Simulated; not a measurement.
Results of PBE-D3(BJ) (plane waves, PAW) for SnSe (Pnma, No. 62). At this level an interatomic distance lies near a switch of the dispersion term, which can move the relaxed cell.

Rigid layers of the crystal as relaxed at this level are moved apart or together:

```csv
run,k mesh,layer repeat (Å),energy against free layers (meV/Å²),gap on the mesh (eV)
1,8×8×4,5.6322,-36.95,0.645
2,8×8×4,5.8322,-37.22,0.517
3,8×8×4,6.2322,-31.31,0.389
4,8×8×4,6.8322,-20.34,0.357
5,8×8×2,8.8322,-3.83,0.778
```

The lowest energy of these points lies at a layer repeat of 5.83 Å.

Spin–orbit coupling is not included.
